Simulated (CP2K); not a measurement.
# XLYP-D3(BJ)/x2c-SVPall (ZORA, lebedev grid 194, ngrids 4, radial grid 75) run of H3NO (hydroxylamine)

Aim: the vertical ionisation energy of H3NO (hydroxylamine) at XLYP-D3(BJ)/x2c-SVPall (ZORA, lebedev grid 194, ngrids 4, radial grid 75), from 2 runs. 

Program for the calculation: CP2K 2026.2.

2 further runs of the same task are left out: 2 set aside as unsound or not needed.

### Step 1. The system as given

The species is H3NO (5 atoms), meant as a singlet with charge 0. SMILES: `NO`. Geometry: relaxed at GFN2-xTB. This is one conformer, not always the lowest.

Bond lengths: N1–O2 1.432 Å, N1–H3 1.020 Å, N1–H4 1.020 Å, O2–H5 0.966 Å. Angles: N1–O2–H5 105.0°, O2–N1–H3 105.6°, O2–N1–H4 105.6°, H3–N1–H4 107.4°.

### Step 2. A single-point energy at XLYP-D3(BJ)/x2c-SVPall (ZORA, lebedev grid 194, ngrids 4, radial grid 75)

molecule.xyz

```xyz
5

N     -0.178910    -0.366440    -0.312920
O      0.371730     0.674250     0.501760
H     -0.161770    -1.206140     0.265260
H     -1.156690    -0.114310    -0.454620
H      1.125640     1.012630     0.000530
```

run.inp

```
&GLOBAL
  PROJECT_NAME run
  RUN_TYPE ENERGY
  PRINT_LEVEL MEDIUM
&END GLOBAL

&FORCE_EVAL
  METHOD Quickstep
  &DFT
    BASIS_SET_FILE_NAME ./x2c_svpall.basis
    POTENTIAL_FILE_NAME POTENTIAL
    # Quickstep
    &QS
      METHOD GAPW
      EPS_DEFAULT 1.0E-10
    &END QS
    &MGRID
      CUTOFF 250
      REL_CUTOFF 50
      NGRIDS 4
    &END MGRID
    &POISSON
      PERIODIC NONE
      POISSON_SOLVER MULTIPOLE
    &END POISSON
    &SCF
      SCF_GUESS ATOMIC
      EPS_SCF 1.0E-07
      MAX_SCF 50
      &OT
        MINIMIZER DIIS
        PRECONDITIONER FULL_ALL
      &END OT
      &OUTER_SCF
        EPS_SCF 1.0E-07
        MAX_SCF 10
      &END OUTER_SCF
    &END SCF
    &XC
      &XC_FUNCTIONAL
        &GGA_XC_XLYP
        &END GGA_XC_XLYP
      &END XC_FUNCTIONAL
      &VDW_POTENTIAL
        POTENTIAL_TYPE PAIR_POTENTIAL
        &PAIR_POTENTIAL
          TYPE DFTD3(BJ)
          PARAMETER_FILE_NAME dftd3.dat
          REFERENCE_FUNCTIONAL XLYP
          R_CUTOFF 15
        &END PAIR_POTENTIAL
      &END VDW_POTENTIAL
    &END XC
    &RELATIVISTIC
      METHOD ZORA
      ZORA_TYPE MP
      TRANSFORMATION ATOM
      POTENTIAL FULL
    &END RELATIVISTIC
    # extra output
    &PRINT
      &MOMENTS
        PERIODIC F
        REFERENCE COM
        MAX_MOMENT 1
      &END MOMENTS
      &MO_CUBES
        NLUMO 3
        NHOMO -1
        WRITE_CUBE F
      &END MO_CUBES
      &HIRSHFELD OFF
      &END HIRSHFELD
    &END PRINT
  &END DFT
  &SUBSYS
    # box in angstrom
    &CELL
      ABC 9.3 9.2 8
      PERIODIC NONE
    &END CELL
    &TOPOLOGY
      COORD_FILE_NAME molecule.xyz
      COORD_FILE_FORMAT XYZ
      &CENTER_COORDINATES
      &END CENTER_COORDINATES
    &END TOPOLOGY
    &KIND N
      BASIS_SET x2c-SVPall
      POTENTIAL ALL
      LEBEDEV_GRID 194
      RADIAL_GRID 75
    &END KIND
    &KIND O
      BASIS_SET x2c-SVPall
      POTENTIAL ALL
      LEBEDEV_GRID 194
      RADIAL_GRID 75
    &END KIND
    &KIND H
      BASIS_SET x2c-SVPall
      POTENTIAL ALL
      LEBEDEV_GRID 194
      RADIAL_GRID 75
    &END KIND
  &END SUBSYS
&END FORCE_EVAL
```

Command:

```
OMP_NUM_THREADS=1 cp2k.psmp -i run.inp -o run.out
```

Log:

```text
CP2K| version string:                                       CP2K version 2026.2
[...]
 GLOBAL| Method name                                                        CP2K
[...]
 GLOBAL| Run type                                                         ENERGY
[...]
 DFT| Spin restricted Kohn-Sham (RKS) calculation                            RKS
 DFT| Multiplicity                                                             1
[...]
 DFT| Charge                                                                   0
[...]
 FUNCTIONAL| GGA_XC_XLYP:
[...]
 QS| Method:                                                                GAPW
[...]
 QS| Density cutoff [a.u.]:                                                125.0
[...]
 QS| Relative density cutoff [a.u.]:                                        25.0
[...]
                             - Atoms:                                          5
[...]
                             - Spherical basis functions:                     43
[...]
 Number of electrons:                                                         18
[...]
     1 OT DIIS     0.15E+00    0.6     0.33071694      -126.4905635523 -1.26E+02
[...]
    34 OT DIIS     0.15E+00    0.6     0.00000009      -131.7872846531  2.76E-12
  *** SCF run converged in    34 steps ***
[...]
  Overlap energy of the core charge distribution:               0.00000035061926
  Self energy of the core charge distribution:               -124.94111884766130
  Core Hamiltonian energy:                                    -12.14785735931767
  Hartree energy:                                              38.90785563099412
  Exchange-correlation energy:                                 -7.23153743763351
  Dispersion energy:                                           -0.00313455227415
[...]
                     Mulliken Population Analysis
 #  Atom  Element  Kind  Atomic population                           Net charge
       1     N        1          7.045662                             -0.045662
       2     O        2          8.286662                             -0.286662
       3     H        3          0.916844                              0.083156
       4     H        3          0.917052                              0.082948
       5     H        3          0.833780                              0.166220
 # Total charge                             18.000000                 -0.000000
[...]
  Dipole moment [Debye]
    X= -0.2155371E+00 Y= -0.3906810E+00 Z= -0.2481996E+00  Total=      0.5105790
[...]
 HOMO - LUMO gap [eV] :    5.996334
 ENERGY| Total FORCE_EVAL ( QS ) energy [hartree]           -131.787284653137732
[...]
```

Run time: 22 s. Hardware: 1 thread of Arm Neoverse V2, shared host; peak memory 0.39 GiB.

### Step 3. The doublet cation

molecule.xyz is that of step 2.

molecule.inp

```
&GLOBAL
  PROJECT molecule
  RUN_TYPE ENERGY
  PRINT_LEVEL MEDIUM
&END GLOBAL

&FORCE_EVAL
  METHOD Quickstep
  &DFT
    BASIS_SET_FILE_NAME ./x2c_svpall.basis
    POTENTIAL_FILE_NAME POTENTIAL
    CHARGE 1
    MULTIPLICITY 2
    UKS T
    &QS
      METHOD GAPW
      EPS_DEFAULT 1.0E-10
    &END QS
    &MGRID
      CUTOFF 250
      REL_CUTOFF 50
      NGRIDS 4
    &END MGRID
    &POISSON
      PERIODIC NONE
      POISSON_SOLVER MULTIPOLE
    &END POISSON
    ! self-consistent field
    &SCF
      SCF_GUESS ATOMIC
      EPS_SCF 1.0E-07
      MAX_SCF 50
      &OT
        MINIMIZER DIIS
        PRECONDITIONER FULL_ALL
      &END OT
      &OUTER_SCF
        EPS_SCF 1.0E-07
        MAX_SCF 8
      &END OUTER_SCF
    &END SCF
    &XC
      &XC_FUNCTIONAL
        &GGA_XC_XLYP
        &END GGA_XC_XLYP
      &END XC_FUNCTIONAL
      &VDW_POTENTIAL
        POTENTIAL_TYPE PAIR_POTENTIAL
        &PAIR_POTENTIAL
          TYPE DFTD3(BJ)
          PARAMETER_FILE_NAME dftd3.dat
          REFERENCE_FUNCTIONAL XLYP
          R_CUTOFF 15
        &END PAIR_POTENTIAL
      &END VDW_POTENTIAL
    &END XC
    &RELATIVISTIC
      METHOD ZORA
      ZORA_TYPE MP
      TRANSFORMATION ATOM
      POTENTIAL FULL
    &END RELATIVISTIC
    &PRINT
      &MOMENTS
        PERIODIC F
        REFERENCE COM
        MAX_MOMENT 1
      &END MOMENTS
      &MO_CUBES
        NLUMO 3
        NHOMO -1
        WRITE_CUBE F
      &END MO_CUBES
      &HIRSHFELD OFF
      &END HIRSHFELD
    &END PRINT
  &END DFT
  &SUBSYS
    ! box in angstrom
    &CELL
      ABC 9.3 9.2 8
      PERIODIC NONE
    &END CELL
    &TOPOLOGY
      COORD_FILE_NAME molecule.xyz
      COORD_FILE_FORMAT XYZ
      &CENTER_COORDINATES
      &END CENTER_COORDINATES
    &END TOPOLOGY
    &KIND N
      BASIS_SET x2c-SVPall
      POTENTIAL ALL
      LEBEDEV_GRID 194
      RADIAL_GRID 75
    &END KIND
    &KIND O
      BASIS_SET x2c-SVPall
      POTENTIAL ALL
      LEBEDEV_GRID 194
      RADIAL_GRID 75
    &END KIND
    &KIND H
      BASIS_SET x2c-SVPall
      POTENTIAL ALL
      LEBEDEV_GRID 194
      RADIAL_GRID 75
    &END KIND
  &END SUBSYS
&END FORCE_EVAL
```

Command:

```
OMP_NUM_THREADS=1 cp2k.psmp -i molecule.inp -o molecule.out
```

Log:

```text
CP2K| version string:                                       CP2K version 2026.2
[...]
 GLOBAL| Method name                                                        CP2K
[...]
 GLOBAL| Run type                                                         ENERGY
[...]
 DFT| Spin unrestricted (spin-polarized) Kohn-Sham calculation               UKS
 DFT| Multiplicity                                                             2
[...]
 DFT| Charge                                                                   1
[...]
 FUNCTIONAL| GGA_XC_XLYP:
[...]
 QS| Method:                                                                GAPW
[...]
 QS| Density cutoff [a.u.]:                                                125.0
[...]
 QS| Relative density cutoff [a.u.]:                                        25.0
[...]
                             - Atoms:                                          5
[...]
                             - Spherical basis functions:                     43
[...]
 Number of electrons:                                                          9
[...]
     1 OT DIIS     0.15E+00    1.1     0.44122257      -120.2137630796 -1.20E+02
[...]
    30 OT DIIS     0.15E+00    1.0     0.00000006      -131.4230512546  2.35E-11
  *** SCF run converged in    30 steps ***
[...]
  Overlap energy of the core charge distribution:               0.00000035061926
  Self energy of the core charge distribution:               -124.94111884766130
  Core Hamiltonian energy:                                    -12.64874017508367
  Hartree energy:                                              39.40017455531192
  Exchange-correlation energy:                                 -6.85328897703825
  Dispersion energy:                                           -0.00313455227415
[...]
                     Mulliken Population Analysis
 #  Atom  Element  Kind  Atomic population (alpha,beta) Net charge  Spin moment
       1     N        1         3.712137     2.971365     0.316498     0.740772
       2     O        2         4.142270     3.911882    -0.054153     0.230388
       3     H        3         0.384902     0.385161     0.229937    -0.000259
       4     H        3         0.383288     0.387626     0.229086    -0.004337
       5     H        3         0.377402     0.343966     0.278631     0.033436
 # Total charge and spin        9.000000     8.000000     1.000000     1.000000
[...]
  Dipole moment [Debye]
    X= -0.6020053E+00 Y= -0.1473815E+01 Z= -0.1308248E+01  Total=      2.0605959
[...]
 HOMO - LUMO gap [eV] :    0.553408
 ENERGY| Total FORCE_EVAL ( QS ) energy [hartree]           -131.423051254564427
[...]
```

Run time: 82 s. Hardware: 1 thread of Arm Neoverse V2, shared host; peak memory 0.47 GiB.

### Step 4. Summary of results

Level: XLYP-D3(BJ)/x2c-SVPall (ZORA, lebedev grid 194, ngrids 4, radial grid 75).

| quantity | value |
| --- | --- |
| singlet H3NO: total energy | -131.78728 Eh |
| singlet H3NO: dipole moment | 0.51 D |
| singlet H3NO: HOMO energy | -5.09 eV |
| singlet H3NO: LUMO energy | 0.91 eV |
| singlet H3NO: HOMO–LUMO gap | 6.00 eV |
| singlet H3NO: dispersion energy | -8.23 kJ/mol |
| doublet cation: total energy | -131.42305 Eh |
| doublet cation: HOMO energy (highest over α and β) | -15.22 eV |
| doublet cation: LUMO energy (lowest over α and β) | -14.67 eV |
| doublet cation: dispersion energy | -8.23 kJ/mol |
| doublet cation: ⟨S²⟩ | 0.752 |
| vertical ionisation energy (to the doublet cation) | 9.911 eV |

In words: The vertical ionisation energy comes to 9.91 eV (229 kcal/mol). The negative HOMO energy of the first species, 5.09 eV, lies 4.82 eV below that difference.
